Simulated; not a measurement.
Input file:

```yaml
crystal:
  periodic: [false, false, false]
  atoms:
    - {symbol: Al, position_ang: [-0.017308, 0.000742, -0.131135]}
    - {symbol: H, position_ang: [0.491281, 0.002397, 1.987405]}
    - {symbol: H, position_ang: [-1.583989, -0.026622, 1.907777]}
    - {symbol: H, position_ang: [0.775860, 1.383905, -0.187164]}
    - {symbol: H, position_ang: [0.780171, -1.379534, -0.197657]}
basis:
  gaussian: {orbitals: def2-TZVP}
magnetization: {spin_polarized: false, initial_magnetization: 1}
correlation: {active_space: {ras: {orbitals: [3, 1, 52], electrons: 7, max_holes: 2, max_particles: 2}, fixed_orbitals: true}}
```

```sh
$ dft run in.yaml --threads 1 --pin off --events-out ev --progress --plain --max-ram 2393MiB
```

The program prints:

```
424 factors; integrals over basis functions are off by at most 1.6e-3 eV
mean field evaluation 1: about -6639.4740 eV, gradient 9.9e0 eV
mean field evaluation 2: about -6639.4788 eV, gradient 9.9e0 eV
mean field evaluation 4: about -6640.1969 eV, gradient 1.2e0 eV
mean field evaluation 8: about -6640.3627 eV, gradient 6.1e-1 eV
mean field evaluation 16: about -6640.3694 eV, gradient 1.8e-6 eV
mean field -6640.36939652 eV, -244.0290743182 hartree, gradient 1.8e-6 eV, S^2 0.750000; 1 other end points of the search recorded, 0 dependent functions left out
reference -6640.36939652 eV, -244.0290743182 hartree; 9, 8 occupied and 52, 53 virtual orbitals, 424 factors
state -6643.82062886 eV, -244.1559047672 hartree
Total energy: -6643.82062886 eV, -244.1559047672 hartree
```

Natural occupations: 1.9616 1.9557 1.8900 0.9945 0.0884 0.0254 0.0170 0.0148 0.0073 0.0070 0.0066 0.0055 0.0049 0.0043 0.0033 0.0026 0.0018 0.0015 0.0013 0.0010 0.0009 0.0006 0.0005 0.0004.

Ran on 1 thread of Arm Neoverse V1, shared host: 2.7 s wall, 0.16 GiB peak host memory.
